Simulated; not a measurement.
Reaction (substitution at a C–N bond): `CC(N)S` + H–F → `CC(F)S` + NH₃

Program: an electronic-structure code. Geometries: PBE0-D4/def2-TZVP. ΔE: electronic, gas phase. CBS: MP2 limit from def2 TZ/QZ plus the TZ coupled-cluster correction, frozen cores. This one scheme is used for every species. DFT in def2-TZVPP. B3LYP here is the variant with VWN-RPA as its local correlation; programs differ in this. One conformer a species, not always the lowest.

(1) Is it downhill or uphill in electronic energy at CCSD(T)/CBS, and by how much? (An estimate is asked.)

(2) What do these levels give: r2SCAN-D4, BHLYP-D4, PBE, PBE0, B3LYP, BHLYP, LC-ωPBE, MP2/def2-SVP, CCSD/def2-SVP, CCSD(T)/def2-TZVPP, SCS-MP2/def2-QZVPP, MP2/CBS(def2)? (Best estimate.)

(3) What do rigid-rotor, harmonic-oscillator terms from PBE0-D4/def2-TZVP frequencies (298.15 K, 1 bar) make of the CCSD(T)/CBS value? (Best estimate.)

Largest T1 diagnostic among the species: 0.011.

Answers

(1) The calculation gave: Uphill: ΔE = +3.1 kJ/mol.

(2) The program gave: r2SCAN-D4 -12.6, BHLYP-D4 -7.6, PBE -12.1, PBE0 -7.0, B3LYP -16.2, BHLYP -12.8, LC-ωPBE -8.3, MP2/def2-SVP 3.8, CCSD/def2-SVP -3.1, CCSD(T)/def2-TZVPP 0.8, SCS-MP2/def2-QZVPP 3.8, MP2/CBS(def2) 11.0 kJ/mol.

(3) Computed: ΔZPE = +0.5 kJ/mol, ΔH = +3.2 kJ/mol, ΔS = 9 J/(mol·K), ΔG = +0.4 kJ/mol.

In def2-TZVPP, CCSD(T) changes the Hartree–Fock value by +15.6 kJ/mol (the triples alone add +1.3 kJ/mol) and MP2 changes it by +23.5 kJ/mol. From BLYP to BHLYP (50 % exact exchange), in def2-TZVPP and without D4, ΔE moves by +8.7 kJ/mol. The D4 term adds +7.1 kJ/mol with B3LYP and +3.8 kJ/mol with PBE0; it sums over pairs of atoms, weighted by their polarisabilities, and B3LYP, whose exchange is more repulsive, gets the larger term.

Wall times of runs on species here (2 to 11 atoms): PBE0-D4/def2-TZVPP single point (4 runs), 0.15 to 7 s each; CCSD(T)/def2-SVP single point (4 runs), 0.15 to 6 s each; r2SCAN-D4/def2-TZVPP single point (4 runs), 0.5 to 10 s each; CCSD(T)/def2-QZVPP single point (2 runs), 0.75 to 10 s each; MP2/def2-QZVPP single point (2 runs), 32 to 46 s each; PBE0-D4/def2-TZVP vibrational analysis (4 runs), 1.2 s to 4.3 min each. They ran on 2 threads of various AMD EPYC, Arm Neoverse and Intel Xeon processors (where recorded). Some hosts were shared, and the program was a development build.
